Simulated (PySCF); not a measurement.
**`C[C@@H]1CC[P@@H]1=S`, C4H9PS**

Geometry:
```json
{"atom": "C1", "x (Å)": "-1.664", "y (Å)": "-0.471", "z (Å)": "0.307"}
{"atom": "C2", "x (Å)": "-0.494", "y (Å)": "-0.273", "z (Å)": "-0.640"}
{"atom": "C3", "x (Å)": "0.810", "y (Å)": "-0.957", "z (Å)": "-0.171"}
{"atom": "C4", "x (Å)": "1.448", "y (Å)": "0.249", "z (Å)": "0.546"}
{"atom": "P5", "x (Å)": "0.308", "y (Å)": "1.400", "z (Å)": "-0.362"}
{"atom": "S6", "x (Å)": "-0.551", "y (Å)": "2.936", "z (Å)": "0.422"}
{"atom": "H7", "x (Å)": "-1.998", "y (Å)": "-1.507", "z (Å)": "0.295"}
{"atom": "H8", "x (Å)": "-2.496", "y (Å)": "0.168", "z (Å)": "0.014"}
{"atom": "H9", "x (Å)": "-1.379", "y (Å)": "-0.205", "z (Å)": "1.324"}
{"atom": "H10", "x (Å)": "-0.786", "y (Å)": "-0.508", "z (Å)": "-1.665"}
{"atom": "H11", "x (Å)": "0.643", "y (Å)": "-1.819", "z (Å)": "0.472"}
{"atom": "H12", "x (Å)": "1.414", "y (Å)": "-1.270", "z (Å)": "-1.021"}
{"atom": "H13", "x (Å)": "2.519", "y (Å)": "0.381", "z (Å)": "0.408"}
{"atom": "H14", "x (Å)": "1.225", "y (Å)": "0.269", "z (Å)": "1.614"}
{"atom": "H15", "x (Å)": "0.996", "y (Å)": "1.614", "z (Å)": "-1.565"}
```

Computed with GIAO PBE0/pcSseg-1 magnetisability, rotational g tensor and spin-rotation constants, non-relativistic, gas phase (PySCF 2.14.0). Geometry: GFN2-xTB.

(1) Give the nuclear spin-rotation constants along the inertial axes (H = +C I·J) beside the isotropic shieldings.

(2) How do the rotational constants and the g tensor change when H7, H8, H9, H10, H11, H12, H13, H14, H15 are replaced by deuterium?

## Answers

(1) Rotational constants 3.8780, 1.7896, 1.4174 GHz. A star marks the isotopologue with that one atom substituted, in its own axes.
| atom | isotope | Caa (kHz) | Cbb (kHz) | Ccc (kHz) | mean (kHz) | σ (ppm) |
| --- | --- | --- | --- | --- | --- | --- |
| P5 | 31P | 5.056 | 2.949 | 2.565 | 3.523 | 316.6 |
| H7 | 1H | -0.032 | -0.137 | -0.163 | -0.111 | 30.4 |
| H8 | 1H | -0.225 | -0.076 | -0.135 | -0.145 | 30.3 |
| H9 | 1H | -0.424 | -0.163 | 0.006 | -0.194 | 30.3 |
| H10 | 1H | -0.365 | -0.189 | 0.027 | -0.176 | 29.2 |
| H11 | 1H | -0.173 | -0.182 | -0.074 | -0.143 | 30.2 |
| H12 | 1H | -0.272 | -0.139 | -0.057 | -0.156 | 29.6 |
| H13 | 1H | -0.445 | 0.086 | -0.164 | -0.174 | 29.1 |
| H14 | 1H | -0.450 | -0.207 | 0.066 | -0.197 | 29.2 |
| H15 | 1H | -0.357 | -0.077 | 0.046 | -0.129 | 24.3 |
| C1 | 13C* | 0.516 | 0.249 | 0.197 | 0.321 | 171.0 |
| C2 | 13C* | 0.534 | 0.367 | 0.294 | 0.398 | 141.0 |
| C3 | 13C* | 0.655 | 0.225 | 0.213 | 0.364 | 163.7 |
| C4 | 13C* | 0.452 | 0.357 | 0.281 | 0.364 | 148.6 |
| S6 | 33S* | 0.695 | 0.209 | 0.219 | 0.374 | 728.3 |

For the geometry as given, no vibrational averaging.

(2) Constants 3.0315, 1.5974, 1.2507 GHz; g -0.0072, -0.0125, -0.0112, against -0.0091, -0.0134, -0.0123 before.

Time and hardware: the PySCF run behind this (15 atoms in its input) needed 25 s (wall time) on one thread of Intel Xeon 6975P-C, with a peak memory of 0.78 GiB. The host was shared with other jobs, which can slow a run.
